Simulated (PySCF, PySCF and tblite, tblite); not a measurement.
# C₃H₄O₂: conformers and averaged spectra, part 3 of 3

PySCF and tblite. Atoms count from 0. The steps go on from the part before.

### Step 12. Shieldings, conformer 1: wB97X-D/pcSseg-1 in chloroform

The job: settings as JSON, then the geometry in Å.

```
{"job": {"xc": "wB97X-D", "basis": "pcSseg-1", "solvent": "chloroform", "grid": 1, "kind": "nmr", "pop": false}, "charge": 0, "multiplicity": 1}
C     -1.730720    -0.175944    -0.676898
C     -0.559335     0.094356    -0.111837
O      0.551152    -0.646853    -0.431411
C      1.723467    -0.324804     0.142525
O      1.902164     0.564436     0.918533
H     -2.605619     0.418773    -0.413179
H     -1.837798    -0.984102    -1.403665
H     -0.380383     0.886875     0.618484
H      2.500160    -1.024006    -0.226918
```

The log of the run:

```text
final grid: 35792 points
cycle   1  E = -266.8827752474  dE =  9.053e-01  |g| = 8.929e-01  |ddm| = 2.597e+00
cycle   2  E = -266.7951544227  dE =  8.762e-02  |g| = 1.188e+00  |ddm| = 1.037e+00
cycle   3  E = -267.0337632642  dE = -2.386e-01  |g| = 1.171e-01  |ddm| = 6.029e-01
cycle   4  E = -267.0356697627  dE = -1.906e-03  |g| = 5.795e-02  |ddm| = 8.208e-02
cycle   5  E = -267.0362339236  dE = -5.642e-04  |g| = 8.245e-03  |ddm| = 3.194e-02
cycle   6  E = -267.0362498302  dE = -1.591e-05  |g| = 3.852e-03  |ddm| = 9.523e-03
cycle   7  E = -267.0362535725  dE = -3.742e-06  |g| = 9.026e-04  |ddm| = 3.346e-03
cycle   8  E = -267.0362539226  dE = -3.501e-07  |g| = 2.873e-04  |ddm| = 1.476e-03
cycle   9  E = -267.0362539496  dE = -2.705e-08  |g| = 8.533e-05  |ddm| = 3.644e-04
cycle  10  E = -267.0362539527  dE = -3.035e-09  |g| = 2.034e-05  |ddm| = 1.437e-04
cycle  11  E = -267.0362539528  dE = -1.415e-10  |g| = 5.189e-06  |ddm| = 3.409e-05
converged SCF energy = -267.0362539528

GIAO shielding tensors (ppm)
atom      isotropic    diamagn.    paramagn.     s11        s22        s33       span
  0 C       79.699     254.829    -175.130    -27.333    101.007    165.422    192.755
  1 C       37.379     256.974    -219.595    -83.098     68.124    127.112    210.210
  2 O       78.056     400.015    -321.959    -98.527    114.375    218.320    316.847
  3 C       20.790     246.143    -225.353    -85.250     73.342     74.279    159.529
  4 O      -88.890     402.459    -491.349   -368.479   -216.989    318.798    687.277
  5 H       26.291      29.136      -2.845     24.668     25.087     29.118      4.451
  6 H       25.987      29.756      -3.769     23.569     24.605     29.788      6.220
  7 H       23.527      32.428      -8.900     20.323     22.206     28.052      7.729
  8 H       23.524      26.090      -2.566     19.138     23.969     27.465      8.327
```

Run time: 4.6 s. Hardware: 1 thread of Arm Neoverse V2, shared host; peak memory 0.61 GiB.

In short: HOMO -9.38 eV, LUMO 1.23 eV; dipole 1.87 D.

### Step 13. Single-point energy, conformer 1: B97-D/pcseg-1 in chloroform

The job, as its differences from that of step 12:

```diff
@@ -1,2 +1,2 @@
-{"job": {"xc": "wB97X-D", "basis": "pcSseg-1", "solvent": "chloroform", "grid": 1, "kind": "nmr", "pop": false}, "charge": 0, "multiplicity": 1}
+{"job": {"xc": "B97-D", "basis": "pcseg-1", "solvent": "chloroform", "kind": "sp"}, "charge": 0, "multiplicity": 1}
 C     -1.730720    -0.175944    -0.676898
```

The log of the run:

```text
coarse grid: 7912 points
cycle   1  E = -266.7118478913  dE =  7.470e-01  |g| = 8.846e-01  |ddm| = 3.085e+00
cycle   2  E = -266.0544964171  dE =  6.574e-01  |g| = 1.969e+00  |ddm| = 2.060e+00
cycle   3  E = -266.8321898905  dE = -7.777e-01  |g| = 4.040e-01  |ddm| = 1.665e+00
cycle   4  E = -266.8636648534  dE = -3.147e-02  |g| = 1.193e-01  |ddm| = 3.795e-01
cycle   5  E = -266.8661075957  dE = -2.443e-03  |g| = 3.406e-02  |ddm| = 9.513e-02
cycle   6  E = -266.8663734580  dE = -2.659e-04  |g| = 9.263e-03  |ddm| = 3.194e-02
cycle   7  E = -266.8663896721  dE = -1.621e-05  |g| = 5.194e-03  |ddm| = 1.265e-02
cycle   8  E = -266.8663967881  dE = -7.116e-06  |g| = 8.112e-04  |ddm| = 5.098e-03
final grid: 77528 points
cycle   9  E = -266.9290148358  dE = -4.696e-05  |g| = 5.729e-03  |ddm| = 3.445e-02
cycle  10  E = -266.9290045301  dE =  1.031e-05  |g| = 8.982e-03  |ddm| = 1.192e-02
cycle  11  E = -266.9290213556  dE = -1.683e-05  |g| = 3.233e-03  |ddm| = 7.990e-03
cycle  12  E = -266.9290233723  dE = -2.017e-06  |g| = 4.559e-04  |ddm| = 2.524e-03
cycle  13  E = -266.9290234061  dE = -3.384e-08  |g| = 1.634e-04  |ddm| = 4.218e-04
cycle  14  E = -266.9290234120  dE = -5.834e-09  |g| = 4.079e-05  |ddm| = 1.693e-04
cycle  15  E = -266.9290234124  dE = -3.796e-10  |g| = 1.346e-05  |ddm| = 4.358e-05
converged SCF energy = -266.9290234124
```

Run time: 2.1 s. Hardware: 1 thread of Arm Neoverse V2, shared host; peak memory 0.42 GiB.

Key values: HOMO -6.33 eV, LUMO -1.60 eV; dipole 1.84 D.

### Step 14. Shieldings, conformer 2: wB97X-D/pcSseg-1 in chloroform

The job: settings as JSON, then the geometry in Å.

```
{"job": {"xc": "wB97X-D", "basis": "pcSseg-1", "solvent": "chloroform", "grid": 1, "kind": "nmr", "pop": false}, "charge": 0, "multiplicity": 1}
C     -1.352720     0.320093    -0.164611
C     -0.559815    -0.749819    -0.196006
O      0.742620    -0.875728     0.224241
C      1.449486     0.111011     0.795565
O      1.081057     1.222625     1.025935
H     -2.364963     0.202166    -0.557023
H     -1.039453     1.285567     0.225396
H     -0.889919    -1.712920    -0.592037
H      2.459899    -0.285462     1.026313
```

The log of the run:

```text
final grid: 35792 points
cycle   1  E = -266.8805120881  dE =  9.015e-01  |g| = 8.842e-01  |ddm| = 2.578e+00
cycle   2  E = -266.7935735880  dE =  8.694e-02  |g| = 1.179e+00  |ddm| = 1.003e+00
cycle   3  E = -267.0295151250  dE = -2.359e-01  |g| = 1.196e-01  |ddm| = 5.888e-01
cycle   4  E = -267.0315221374  dE = -2.007e-03  |g| = 5.649e-02  |ddm| = 8.439e-02
cycle   5  E = -267.0320622473  dE = -5.401e-04  |g| = 9.229e-03  |ddm| = 3.273e-02
cycle   6  E = -267.0320808509  dE = -1.860e-05  |g| = 4.442e-03  |ddm| = 9.847e-03
cycle   7  E = -267.0320858047  dE = -4.954e-06  |g| = 8.195e-04  |ddm| = 3.874e-03
cycle   8  E = -267.0320861088  dE = -3.042e-07  |g| = 3.227e-04  |ddm| = 1.443e-03
cycle   9  E = -267.0320861397  dE = -3.085e-08  |g| = 7.814e-05  |ddm| = 3.663e-04
cycle  10  E = -267.0320861422  dE = -2.532e-09  |g| = 1.634e-05  |ddm| = 1.406e-04
cycle  11  E = -267.0320861423  dE = -9.641e-11  |g| = 4.039e-06  |ddm| = 3.050e-05
converged SCF energy = -267.0320861423

GIAO shielding tensors (ppm)
atom      isotropic    diamagn.    paramagn.     s11        s22        s33       span
  0 C       73.550     258.103    -184.552    -36.046     94.244    162.453    198.500
  1 C       31.965     252.147    -220.181    -80.095     74.374    101.616    181.711
  2 O       88.728     400.055    -311.327   -111.389    126.958    250.615    362.005
  3 C       18.547     246.956    -228.409    -86.405     70.270     71.775    158.180
  4 O     -114.462     403.387    -517.848   -414.724   -216.074    287.413    702.136
  5 H       26.182      29.462      -3.280     24.647     25.441     28.458      3.811
  6 H       24.831      31.884      -7.053     21.291     24.200     29.002      7.712
  7 H       24.872      29.718      -4.845     21.529     25.391     27.697      6.169
  8 H       23.378      26.122      -2.745     18.824     23.721     27.589      8.765
```

Run time: 4.6 s. Hardware: 1 thread of Arm Neoverse V2, shared host; peak memory 0.56 GiB.

This run: HOMO -9.45 eV, LUMO 1.22 eV; dipole 2.08 D.

### Step 15. Single-point energy, conformer 2: B97-D/pcseg-1 in chloroform

The job, as its differences from that of step 14:

```diff
@@ -1,2 +1,2 @@
-{"job": {"xc": "wB97X-D", "basis": "pcSseg-1", "solvent": "chloroform", "grid": 1, "kind": "nmr", "pop": false}, "charge": 0, "multiplicity": 1}
+{"job": {"xc": "B97-D", "basis": "pcseg-1", "solvent": "chloroform", "kind": "sp"}, "charge": 0, "multiplicity": 1}
 C     -1.352720     0.320093    -0.164611
```

The log of the run:

```text
coarse grid: 7912 points
cycle   1  E = -266.7095038756  dE =  7.452e-01  |g| = 8.763e-01  |ddm| = 3.058e+00
cycle   2  E = -266.0547244953  dE =  6.548e-01  |g| = 1.958e+00  |ddm| = 2.067e+00
cycle   3  E = -266.8287823330  dE = -7.741e-01  |g| = 4.004e-01  |ddm| = 1.680e+00
cycle   4  E = -266.8594492080  dE = -3.067e-02  |g| = 1.178e-01  |ddm| = 3.807e-01
cycle   5  E = -266.8617326846  dE = -2.283e-03  |g| = 3.806e-02  |ddm| = 9.582e-02
cycle   6  E = -266.8620315081  dE = -2.988e-04  |g| = 1.417e-02  |ddm| = 3.810e-02
cycle   7  E = -266.8620809122  dE = -4.940e-05  |g| = 5.142e-03  |ddm| = 1.729e-02
cycle   8  E = -266.8620876622  dE = -6.750e-06  |g| = 7.936e-04  |ddm| = 4.753e-03
final grid: 77528 points
cycle   9  E = -266.9241265147  dE = -4.898e-05  |g| = 5.959e-03  |ddm| = 2.905e-02
cycle  10  E = -266.9241168306  dE =  9.684e-06  |g| = 8.969e-03  |ddm| = 1.217e-02
cycle  11  E = -266.9241335610  dE = -1.673e-05  |g| = 3.337e-03  |ddm| = 7.897e-03
cycle  12  E = -266.9241356985  dE = -2.138e-06  |g| = 4.041e-04  |ddm| = 2.578e-03
cycle  13  E = -266.9241357233  dE = -2.485e-08  |g| = 1.829e-04  |ddm| = 4.207e-04
cycle  14  E = -266.9241357307  dE = -7.388e-09  |g| = 3.329e-05  |ddm| = 1.799e-04
cycle  15  E = -266.9241357309  dE = -2.203e-10  |g| = 1.613e-05  |ddm| = 3.845e-05
converged SCF energy = -266.9241357309
```

Wall time 2.1 s (1 thread of Arm Neoverse V2, shared host); peak memory 0.43 GiB.

This run: HOMO -6.37 eV, LUMO -1.65 eV; dipole 1.98 D.

### Step 16. Averages: properties at wB97X-D/pcSseg-1 in chloroform

The job: settings as JSON, then the geometry in Å.

```
{"job": {"study": "conf", "smiles": "C=COC=O", "search": {"seed": 2201, "n_embed": 90, "ff_keep": 18, "window": 3.0, "nmax": 8, "temps": [150, 200, 250, 298.15, 400], "t_ref": 298.15, "order": 0.0005, "geom": true}, "level": {"nmr": {"xc": "wB97X-D", "basis": "pcSseg-1", "solvent": "chloroform", "grid": 1}, "sp": {"xc": "B97-D", "basis": "pcseg-1", "solvent": "chloroform"}, "change": "wB97X-D/pcSseg-1; solvent chloroform; energies B97-D/pcseg-1; grid level 1", "top": 4}, "kind": "conf"}, "charge": 0, "multiplicity": 1}
C     -1.730720    -0.175944    -0.676898
C     -0.559335     0.094356    -0.111837
O      0.551152    -0.646853    -0.431411
C      1.723467    -0.324804     0.142525
O      1.902164     0.564436     0.918533
H     -2.605619     0.418773    -0.413179
H     -1.837798    -0.984102    -1.403665
H     -0.380383     0.886875     0.618484
H      2.500160    -1.024006    -0.226918
```

The log of the run:

```text
conformer  sym    E(xTB)   E(DFT)   G(298.15 K)  weight  dipole/D
    1     Cs      0.000    0.000    0.000   0.9856    1.838
    2     Cs      1.008    2.498    2.503   0.0144    1.982

mean shielding (ppm) by class
class atoms           150 K      200 K      250 K   298.15 K      400 K
  0 C  0             79.697     79.687     79.658      79.61     79.453
  1 C  1             37.378     37.369     37.344     37.301     37.163
  2 O  2             78.058     78.076     78.126      78.21     78.482
  3 C  3             20.789     20.786     20.775     20.758     20.701
  4 O  4            -88.896    -88.939    -89.058    -89.259     -89.91
  5 H  5             26.291     26.291      26.29     26.289     26.286
  6 H  6             25.987     25.985      25.98     25.971     25.941
  7 H  7             23.528      23.53     23.536     23.547     23.581
  8 H  8             23.524     23.523     23.523     23.522     23.518
```

Against the first level, at 298 K (shifts, ppm; largest changes first):

| atoms | PBE0/pcSseg-2 | wB97X-D/pcSseg-1 in chloroform | change |
| --- | --- | --- | --- |
| O4 | 432.7 | 428.9 | -3.8 |
| C1 | 150.5 | 148.0 | -2.5 |
| O2 | 263.5 | 261.4 | -2.1 |
| C3 | 163.5 | 164.5 | +1.0 |
| C0 | 105.2 | 105.7 | +0.4 |
| H5 | 4.82 | 5.07 | +0.25 |
| H7 | 8.04 | 7.81 | -0.22 |
| H6 | 5.19 | 5.39 | +0.20 |
| H8 | 7.93 | 7.84 | -0.09 |

Weights: from CAM-B3LYP/def2-TZVP energies 1: 99 %, 2: 1 %; from B97-D/pcseg-1 in chloroform energies 1: 99 %, 2: 1 % (with a dispersion term where the level has one and the same thermal terms, so they don't follow from the SCF energies alone).

### Step 17. Results

The summary covers parts 1 to 3.

```
                           quantity                                                value
                         conformers  2; the first in weight is no. 1 (Cs), 99 % at 298 K
            root-mean-square dipole                                               1.63 D
averaged 13C shifts (PBE0/pcSseg-2)                              163.5, 150.5, 105.2 ppm
 averaged 1H shifts (PBE0/pcSseg-2)                           8.04, 7.93, 5.19, 4.82 ppm
```

What this shows: Conformer 1 leads with 99 % at 298 K, and its share goes from 100 % at 150 K to 97 % at 400 K. Against 3 measured 1H shifts the average misses by 0.37 ppm, the leading conformer alone by 0.36 ppm. Vibration and solvent are missing from the shifts, so part of that gap is not the functional's. Among vicinal couplings, O2–H5 differs most between the conformers listed (-12.0 for no. 1, -3.9 for no. 2; average -11.9 Hz). Between PBE0/pcSseg-2 and wB97X-D/pcSseg-1 in chloroform, O4 changes most, by 3.8 ppm; the energies behind both averages, dispersion terms included where typed, rank the same conformer first.
